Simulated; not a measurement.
InAgO₂ (R-3m, No. 166), treated with r²SCAN+SOC (plane waves, PAW).

Settings: plane-wave cutoff 560 eV, 12×12×12 k mesh, Fermi–Dirac smearing 0.01 eV, PAW data made under PBE.

Cell (measured lattice):

```xyz
4
Lattice="1.6384 0.9459 6.2926 -1.6384 0.9459 6.2926 0.0000 -1.8919 6.2926" Properties=species:S:1:pos:R:3 pbc="T T T"
Ag     0.0000     0.0000     0.0000
O      0.0000     0.0000     2.0766
O      0.0000     0.0000    16.8013
In     0.0000     0.0000     9.4389
```

Estimate the band gap and smallest direct gap on the k points sampled that the calculation returns.


band gap: 0.75 eV (indirect)
smallest direct gap on the k points sampled: 1.52 eV

Note: cell and atoms aren't relaxed at this level (largest force component 0.03 eV/Å, pressure 1.2 GPa).

The computed numbers hold no vibrational or temperature effects.

The result took around 5 core-minutes (rough).

The program is an electronic-structure code.
